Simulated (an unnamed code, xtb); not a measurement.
# C4H8O: which of two isomers lies lower

We compare I, `C=COCC`, a singlet, with II, `CCC(C)=O`, a singlet. Both are isolated molecules in the gas phase, relaxed with PBE-D3(BJ)/def2-SVP; the shapes shown needn't be the lowest conformers.

I (Å):

```xyz
13

C     1.6858   -0.0150    2.1778
C     0.7502   -0.9538    2.4344
C    -0.7202   -0.3380    0.6750
C    -2.0551   -0.7705    0.1001
O    -0.4141   -1.1823    1.7826
H     1.6058    0.7160    1.3617
H     2.5791    0.0280    2.8150
H     0.8629   -1.6727    3.2633
H     0.0922   -0.4133   -0.0859
H    -0.7500    0.7244    1.0140
H    -2.8572   -0.6841    0.8596
H    -2.0140   -1.8243   -0.2397
H    -2.3245   -0.1345   -0.7661
```

II (Å):

```json
{"atom": "C", "x (Å)": "1.0500", "y (Å)": "0.3660", "z (Å)": "2.2722"}
{"atom": "C", "x (Å)": "0.4564", "y (Å)": "-0.4838", "z (Å)": "1.1556"}
{"atom": "C", "x (Å)": "-1.0703", "y (Å)": "-0.4895", "z (Å)": "1.1364"}
{"atom": "C", "x (Å)": "-1.7297", "y (Å)": "-1.3878", "z (Å)": "0.1022"}
{"atom": "O", "x (Å)": "-1.7248", "y (Å)": "0.1877", "z (Å)": "1.9135"}
{"atom": "H", "x (Å)": "2.1569", "y (Å)": "0.3609", "z (Å)": "2.2367"}
{"atom": "H", "x (Å)": "0.7306", "y (Å)": "-0.0066", "z (Å)": "3.2654"}
{"atom": "H", "x (Å)": "0.7001", "y (Å)": "1.4139", "z (Å)": "2.1967"}
{"atom": "H", "x (Å)": "0.8022", "y (Å)": "-1.5410", "z (Å)": "1.2106"}
{"atom": "H", "x (Å)": "0.7965", "y (Å)": "-0.1354", "z (Å)": "0.1533"}
{"atom": "H", "x (Å)": "-1.5207", "y (Å)": "-2.4524", "z (Å)": "0.3400"}
{"atom": "H", "x (Å)": "-2.8223", "y (Å)": "-1.2228", "z (Å)": "0.1040"}
{"atom": "H", "x (Å)": "-1.3176", "y (Å)": "-1.2030", "z (Å)": "-0.9113"}
```

Q: Which of the two would you expect CCSD(T)/def2-SVP + ΔMP2/def2-TZVPP electronic energies to favour?

A: Structure II; the calculation gives E(II) − E(I) = −22.6 kcal/mol.

How the difference moves with the method:

```tsv
level	geometry	E(II) − E(I) (kcal/mol)	departure from the last row (kcal/mol)	job, with rough time for the two
GFN2-xTB	GFN2-xTB	−15.0	+7.6	optimisation
HF/STO-3G	GFN2-xTB	−22.6	+0.1	single point, 0.24 s
r2SCAN-D4/def2-SVP	GFN2-xTB	−24.0	−1.3	single point, 1.7 s
PBE-D3(BJ)/def2-SVP	PBE-D3(BJ)/def2-SVP	−23.4	−0.8	optimisation, 22 s
HF/def2-SVP	PBE-D3(BJ)/def2-SVP	−24.7	−2.1	part of the CCSD(T) run
MP2/def2-SVP	PBE-D3(BJ)/def2-SVP	−27.3	−4.6	part of the CCSD(T) run
CCSD(T)/def2-SVP	PBE-D3(BJ)/def2-SVP	−25.6	−3.0	single point
CCSD(T)/def2-SVP + ΔMP2/def2-TZVPP	PBE-D3(BJ)/def2-SVP	−22.6		single point, 19 s
```

As drawn, II has 2 C–C, 1 C=O in place of 1 C=C, 2 C–O.

The levels shown agree on the order. The largest departure from CCSD(T)/def2-SVP + ΔMP2/def2-TZVPP is that of GFN2-xTB, 7.6 kcal/mol. The last row adds to CCSD(T) the change of the MP2 difference between the two basis sets, here +3.0 kcal/mol.

With harmonic frequencies from PBE-D3(BJ)/def2-SVP (ideal gas, rigid rotor, one conformer each, 298.15 K, 1 atm): on the last row, ΔE + ΔZPE = −23.5 kcal/mol. A mode under 50 cm⁻¹ makes harmonic enthalpies and free energies unreliable, so none is given.

The correlated steps freeze 5 core orbitals. Codes used: unnamed code, xtb 6.7.1; the last row on 2 threads of Intel(R) Xeon(R) 6975P-C (Granite Rapids) on a shared host.
